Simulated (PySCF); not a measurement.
Method used: delta-SCF UKS SCAN, pcX-2 on the ionised atom, pcseg-1 elsewhere, spin-free X2C (PySCF 2.14.0). Geometries: GFN2-xTB; isolated species, one conformer each. Values against the vacuum level.

(1) Order these sites by rising C 1s binding energy.
A. C4 in `[CH3:1][C:2]#[C:3][C:4]#[N:5]`
B. C3 in `[C-:1]#[N+:2][C:3]#[C:4][CH3:5]`
C. C5 in `[CH3:1][CH2:2][CH2:3][NH2+:4][CH3:5]`
D. C2 in `[CH:1]#[C:2][CH2:3][C:4]#[N:5]`

(2) Rank by computed N 1s binding energy, lowest first.
A. Nitrogen in `CC#CC#N`
B. Nitrogen in `C#CCC#N`
C. Nitrogen in `[C-]#[N+]C#CC`
D. Nitrogen in `CCC[NH2+]C`

## Answers

(1) D (291.49 eV), B (292.22 eV), A (292.62 eV), C (297.56 eV).

From the lowest up, the atoms are bonded to: C (triple bond) and C (291.49); N and C (triple bond) (292.22); N (triple bond) and C (292.62); N and 3 H in a species of charge +1 (297.56).

(2) A (404.88 eV), B (405.40 eV), C (407.30 eV), D (414.16 eV).

The highest is bonded to 2 C and 2 H in a species of charge +1, the lowest to C (triple bond); the range is 9.28 eV.

2 of these hole states are spin-contaminated (⟨S²⟩ up to 0.86, against 0.75; counted from 0.85) and less certain.

Timing: 4 timed runs behind this (inputs of 8 to 17 atoms) took 12 to 58 s of wall time each, on one thread of Arm Neoverse V1 (where recorded). Some hosts were shared with other jobs.
